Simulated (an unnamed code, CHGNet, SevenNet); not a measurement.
## Lattice parameter a of antifluorite Cu2Se (high-temperature phase) at several levels of theory

No measured value is used here.

```csv
level (code),value (Å)
CHGNet 0.3.0 (CHGNet),5.803
SevenNet-0 (SevenNet),5.803
SevenNet-l3i5 (SevenNet),5.810
LDA (unnamed code),5.651
PBEsol (unnamed code),(withheld)
```

Fill in the missing entries.


- PBEsol (unnamed code), value (Å): 5.719

CHGNet 0.3.0, SevenNet-0, SevenNet-l3i5, LDA, PBEsol: the relaxation could not lower the start's symmetry, so the cell can be a saddle point above a distorted one. LDA, PBEsol: symmetry holds this phase in the static calculation, where it need not be a minimum. The unnamed code's density-functional and Hartree–Fock values are scalar-relativistic unless marked +SOC, with PAW data made under PBE.

Machine-learned potentials (CHGNet 0.3.0, SevenNet-0, SevenNet-l3i5) are trained on DFT data, which may include these solids.
